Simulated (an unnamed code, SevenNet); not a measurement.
**How the volume per atom of rutile MgF₂ moves with the method**

No measured value is used here.

```tsv
level (code)	value (Å³/atom)
SevenNet-0 (SevenNet)	…
LDA (unnamed code)	10.42
PBE (unnamed code)	11.38
rVV10 (unnamed code)	…
r²SCAN (unnamed code)	10.84
HSE06 (unnamed code)	10.97
```

Question: Some entries are withheld; supply them.

Answer: 
- SevenNet-0 (SevenNet), value (Å³/atom): 11.29
- rVV10 (unnamed code), value (Å³/atom): 11.16

Cutoffs and k meshes differ between the levels. The unnamed code's density-functional and Hartree–Fock values are scalar-relativistic unless marked +SOC, with PAW data made under PBE.

Machine-learned potentials (SevenNet-0) are trained on DFT data, which may include these solids.
